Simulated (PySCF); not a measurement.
C2H4O2, SMILES O=C(O)C.

Geometry: PBE0-D3(BJ)/def2-SVP. The values are those of a single conformer.

Two levels are set side by side: TDDFT-PBE/def2-SVPD (PySCF) and TDDFT-B3LYP/def2-SVPD (PySCF). Vertical, same geometry. The lowest singlet is HOMO→LUMO 100 % with PBE and HOMO→LUMO 99 % with the other functional; states are paired by order. Differences are taken from unrounded values.

```json
[
 {"quantity": "lowest singlet excitation (eV)", "TDDFT-B3LYP": "5.84", "TDDFT-PBE": "5.65", "TDDFT-PBE minus TDDFT-B3LYP": "-0.20"},
 {"quantity": "lowest triplet excitation (TDA) (eV)", "TDDFT-B3LYP": "5.33", "TDDFT-PBE": "5.12", "TDDFT-PBE minus TDDFT-B3LYP": "-0.21"},
 {"quantity": "first bright state (f over 0.05) (eV)", "TDDFT-B3LYP": "7.12", "TDDFT-PBE": "6.36", "TDDFT-PBE minus TDDFT-B3LYP": "-0.76"},
 {"quantity": "its oscillator strength", "TDDFT-B3LYP": "0.05", "TDDFT-PBE": "0.05", "TDDFT-PBE minus TDDFT-B3LYP": "0.00"}
]
```

A lower first singlet is the usual sign of a functional without exact exchange. Differences between two approximate levels are no errors against the true value.

Rough cost on one machine, each run with all the roots and properties that it gave: TDDFT-B3LYP against TDDFT-PBE about 2 times.
